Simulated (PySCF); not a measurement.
# One shape, several levels: C3H3N (E-propargylimine)

Wanted: a comparison of 6 runs (HF/STO-3G, CAM-B3LYP/def2-SVPD, PBE0/def2-SVPD, TPSS/def2-SVPD, r2SCAN/def2-SVPD, CCSD(T)/def2-SVPD) of C3H3N (E-propargylimine). 

The results are computed with PySCF 2.14.0.

2 further runs of the same task are left out: 2 set aside as unsound or not needed.

## (1) The system as given

The species is C3H3N (7 atoms), meant as a singlet with charge 0. SMILES: `[H]/N=C/C#C`. One bond was lengthened or shortened from a relaxed shape.

Bond lengths: N2–C3 1.269 Å, C3–C4 1.429 Å, C4–C5 1.201 Å, H1–N2 1.019 Å, C3–H6 1.096 Å, C5–H7 1.224 Å. Angles: N2–C3–C4 121.8°, C3–C4–C5 176.6°, N2–C3–H6 123.7°, C4–C3–H6 114.5°, H1–N2–C3 110.0°, C4–C5–H7 178.7°.

## (2) The energy at HF/STO-3G (run 1)

File input.py:

```python
from pyscf import gto, scf

system = gto.M(
    atom='''
H      1.759609    -4.005465     2.427213
N      0.363460    -3.088003     1.468083
C      1.107465    -0.898831     0.834061
C     -0.480453     0.800146    -0.537143
C     -1.713745     2.319750    -1.687779
H      2.987043    -0.149139     1.276597
H     -3.009351     3.835350    -2.862009
''',
    verbose=4,
    unit='bohr',
    max_memory=1860,
    basis='sto-3g',
)

calc0 = scf.RHF(system)
calc0.conv_tol = 1e-10
calc0.kernel()
if not calc0.converged:
    calc0 = calc0.newton().run(calc0.mo_coeff, calc0.mo_occ)

e_tot = calc0.e_tot
print('E(%s) = %.9f' % ('HF', e_tot))
```

Run with:

```console
OMP_NUM_THREADS=1 python input.py
```

The program printed:

```text
PySCF version 2.14.0

[INPUT] num. atoms = 7
[INPUT] num. electrons = 28
[INPUT] charge = 0
[INPUT] spin (= nelec alpha-beta = 2S) = 0
[INPUT] symmetry False subgroup None
[INPUT] Mole.unit = bohr
[INPUT] Symbol           X                Y                Z      unit          X                Y                Z       unit  Magmom
[INPUT]  1 H      0.931144982930  -2.119600797138   1.284425805649 AA    1.759609000000  -4.005465000000   2.427213000000 Bohr   0.0
[INPUT]  2 N      0.192334749081  -1.634100814853   0.776876067339 AA    0.363460000000  -3.088003000000   1.468083000000 Bohr   0.0
[INPUT]  3 C      0.586045239892  -0.475640881668   0.441366073717 AA    1.107465000000  -0.898831000000   0.834061000000 Bohr   0.0
[INPUT]  4 C     -0.254244778518   0.423419028609  -0.284243834605 AA   -0.480453000000   0.800146000000  -0.537143000000 Bohr   0.0
[INPUT]  5 C     -0.906874799328   1.227558835032  -0.893134183869 AA   -1.713745000000   2.319750000000  -1.687779000000 Bohr   0.0
[INPUT]  6 H      1.580675083638  -0.078920960059   0.675546039929 AA    2.987043000000  -0.149139000000   1.276597000000 Bohr   0.0
[INPUT]  7 H     -1.592479968859   2.029579815902  -1.514509940248 AA   -3.009351000000   3.835350000000  -2.862009000000 Bohr   0.0

nuclear repulsion = 89.9023648037914
number of shells = 15
number of NR pGTOs = 69
number of NR cGTOs = 23
basis = sto-3g
ecp = {}

******** <class 'pyscf.scf.hf.RHF'> ********
method = RHF
initial guess = minao
damping factor = 0
level_shift factor = 0
DIIS = <class 'pyscf.scf.diis.CDIIS'>
diis_start_cycle = 1
diis_space = 8
diis_damp = 0
SCF conv_tol = 1e-10
SCF conv_tol_grad = None
SCF max_cycles = 50
direct_scf = True
direct_scf_tol = 1e-13
Set gradient conv threshold to 1e-05
Initial guess from minao.
init E= -168.323651391637
  HOMO = -0.22131961883553  LUMO = 0.0927053664764881  gap/eV = 8.54506
cycle= 1 E= -167.449467883579  delta_E= 0.874  |g|= 0.454  |ddm|= 3.74
  HOMO = -0.257787220218165  LUMO = 0.244935845891882  gap/eV = 13.67979
cycle= 2 E= -167.511896816635  delta_E= -0.0624  |g|= 0.258  |ddm|= 0.869
  HOMO = -0.308049066396603  LUMO = 0.236095574709611  gap/eV = 14.80693
cycle= 3 E= -167.529550583854  delta_E= -0.0177  |g|= 0.0414  |ddm|= 0.306
  HOMO = -0.316542108177977  LUMO = 0.238305568219503  gap/eV = 15.09817
cycle= 4 E= -167.5306440266  delta_E= -0.00109  |g|= 0.0199  |ddm|= 0.113
  HOMO = -0.31511258159382  LUMO = 0.239769254192555  gap/eV = 15.09910
cycle= 5 E= -167.530772458939  delta_E= -0.000128  |g|= 0.00825  |ddm|= 0.0254
  HOMO = -0.313551020129609  LUMO = 0.240012638047936  gap/eV = 15.06323
cycle= 6 E= -167.530815615722  delta_E= -4.32e-05  |g|= 0.00217  |ddm|= 0.0212
  HOMO = -0.314013920242742  LUMO = 0.240018260618474  gap/eV = 15.07598
cycle= 7 E= -167.530820169016  delta_E= -4.55e-06  |g|= 0.00065  |ddm|= 0.00732
  HOMO = -0.313963354052543  LUMO = 0.239889147377262  gap/eV = 15.07109
cycle= 8 E= -167.530820897476  delta_E= -7.28e-07  |g|= 0.000241  |ddm|= 0.00266
  HOMO = -0.313972868653998  LUMO = 0.239916238709983  gap/eV = 15.07209
cycle= 9 E= -167.530821013322  delta_E= -1.16e-07  |g|= 5.8e-05  |ddm|= 0.00126
  HOMO = -0.313983014490112  LUMO = 0.239904565167317  gap/eV = 15.07205
cycle= 10 E= -167.530821018299  delta_E= -4.98e-09  |g|= 9.29e-06  |ddm|= 0.000275
  HOMO = -0.313986137207801  LUMO = 0.239905484116268  gap/eV = 15.07216
cycle= 11 E= -167.530821018365  delta_E= -6.53e-11  |g|= 1.8e-06  |ddm|= 2.73e-05
  HOMO = -0.31398590166138  LUMO = 0.239905540746447  gap/eV = 15.07215
Extra cycle  E= -167.530821018365  delta_E= -6.82e-13  |g|= 8.25e-07  |ddm|= 3.08e-06
converged SCF energy = -167.530821018365
E(HF) = -167.530821018
```

Wall time 0.64 s (1 thread of Arm Neoverse V1, shared host); peak memory 0.099 GiB.

## (3) The energy at CAM-B3LYP/def2-SVPD (run 2)

File run.py:

```python
from pyscf import gto, dft

system = gto.M(
    atom=[
    ('H', (0.931145, -2.119601, 1.284426)),
    ('N', (0.192335, -1.634101, 0.776876)),
    ('C', (0.586045, -0.475641, 0.441366)),
    ('C', (-0.254245, 0.423419, -0.284244)),
    ('C', (-0.906875, 1.227559, -0.893134)),
    ('H', (1.580675, -0.078921, 0.675546)),
    ('H', (-1.592480, 2.029580, -1.514510)),
],
    basis='def2-svpd',
    max_memory=1860,
    charge=0,
    verbose=3,
)

mf = dft.RKS(system)
mf.xc = 'cam-b3lyp'
mf.grids.level = 5
mf.conv_tol = 1e-10
mf.kernel()
if not mf.converged:
    mf = mf.newton().run(mf.mo_coeff, mf.mo_occ)

energy = mf.e_tot
print(f'total energy: {energy:.8f} hartree')
```

Run with:

```console
OMP_NUM_THREADS=1 python run.py
```

The program printed:

```text
converged SCF energy = -170.550539235694
total energy: -170.55053924 hartree
```

It took 30 s on 1 thread of Arm Neoverse V1, shared host; peak memory 0.53 GiB.

Runs 3 to 5 aren't shown in full; the table further down has their settings and results.

## (4) A single-point energy at CCSD(T)/def2-SVPD (run 6)

File run.py:

```python
from pyscf import gto, cc

mol = gto.Mole()
mol.atom = '''
H        0.931145      -2.119601       1.284426
N        0.192335      -1.634101       0.776876
C        0.586045      -0.475641       0.441366
C       -0.254245       0.423419      -0.284244
C       -0.906875       1.227559      -0.893134
H        1.580675      -0.078921       0.675546
H       -1.592480       2.029580      -1.514510
'''
mol.spin = 0
mol.basis = 'def2-svpd'
mol.max_memory = 1860
mol.verbose = 3
mol.build()

mf = mol.RHF()
mf.conv_tol = 1e-10
mf.kernel()
if not mf.converged:
    mf = mf.newton().run(mf.mo_coeff, mf.mo_occ)

mycc = cc.CCSD(mf, frozen=4)
mycc.kernel()
e_t = mycc.ccsd_t()
e_tot = mycc.e_tot + e_t
print('E(%s) = %.9f' % ('CCSD(T)', e_tot))
```

Run with:

```console
OMP_NUM_THREADS=1 python run.py
```

The program printed:

```text
converged SCF energy = -169.567606608891
E(CCSD) = -170.1586758796827  E_corr = -0.5910692707919467
CCSD(T) correction = -0.0271367910490565
E(CCSD(T)) = -170.185812671
```

Run time: 55 s. Hardware: 1 thread of Arm Neoverse V1, shared host; peak memory 0.74 GiB.

## (5) All runs side by side

```tsv
run	level	integration grid	frozen core orbitals	energy (Eh)	dipole moment (D) of the reference	HOMO energy (eV)	LUMO energy (eV)	wall time
1	HF/STO-3G	–	–	-167.530821	1.78	-8.54	6.53	0.64 s
2	CAM-B3LYP/def2-SVPD	5	–	-170.550539	2.03	-9.46	-0.36	30 s
3	PBE0/def2-SVPD	5	–	-170.435246	1.96	-8.13	-1.52	19 s
4	TPSS/def2-SVPD	5	–	-170.675810	1.91	-6.66	-2.33	43 s
5	r2SCAN/def2-SVPD	5	–	-170.535082	1.95	-6.88	-2.36	44 s
6	CCSD(T)/def2-SVPD	–	4	-170.185813	2.13	-10.63	2.40	55 s
```

## (6) Results

| quantity | value |
| --- | --- |
| run 6: total energy | -170.18581 Eh |
| run 6: dipole moment (Hartree–Fock density) | 2.13 D |
| run 6: HOMO energy (Hartree–Fock orbitals) | -10.63 eV |
| run 6: LUMO energy (Hartree–Fock orbitals) | 2.40 eV |
| run 6: HOMO–LUMO gap (Hartree–Fock orbitals) | 13.03 eV |
| run 6: correlation energy (4 core orbitals frozen) | -618.2 mEh |
| run 6: (T) correction | -27.14 mEh |
| run 6: T1 diagnostic | 0.013 |

What this shows: Over runs 1, 2, 3, 4, 5 the dipole moment (its size) runs from 1.78 D (HF/STO-3G) to 2.03 D (CAM-B3LYP/def2-SVPD). The two ends differ in method and basis. Over runs 1, 2, 3, 4, 5 the HOMO–LUMO gap runs from 4.33 eV (TPSS/def2-SVPD) to 15.07 eV (HF/STO-3G). Totals of different functionals can't be ranked against each other. In run 1 the basis is minimal, so the values are rough. All runs together took 3.2 min, the longest 55 s.
